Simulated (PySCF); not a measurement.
Isomers of C4H6O2. Computed with PySCF, TDDFT CAM-B3LYP/def2-SVPD, vertical, gas phase, core orbitals frozen in the response. Geometries: PBE0-D3(BJ)/def2-SVP; one conformer of each isolated species. Triplets are in the Tamm–Dancoff approximation.

Question: Rank by computed lowest singlet excitation energy, lowest first.
A. `C1C(O[C@H]1C)=O`
B. `C=C(C)C(=O)O`
C. `C=COC(C)=O`
D. `CCC(=O)C=O`

Answer: D (2.86 eV), B (5.17 eV), C (5.85 eV), A (5.98 eV).

```tsv
SMILES	S1 (eV)	α (au)	HOMO (eV)	f (S1)	LUMO (eV)	first f ≥ 0.01 (nm)	S1 mainly
CCC(=O)C=O	2.86	54.0	-9.03	0.000	-1.60	178	H→L (97%)
C=C(C)C(=O)O	5.17	57.2	-9.32	0.000	-0.32	200	H-1→L (93%)
C=COC(C)=O	5.85	58.7	-8.75	0.001	0.59	190	H-1→L (80%)
C[C@H]1CC(=O)O1	5.98	52.6	-9.68	0.000	1.05	156	H→L+1 (89%)
```

H and L stand for HOMO and LUMO.

Cost: 4 timed runs behind this (TDDFT CAM-B3LYP/def2-SVPD; inputs of 12 atoms) needed 71 to 80 s of wall time each, on one thread of Arm Neoverse V1 or Arm Neoverse V2 (where recorded). Some hosts were shared with other jobs.
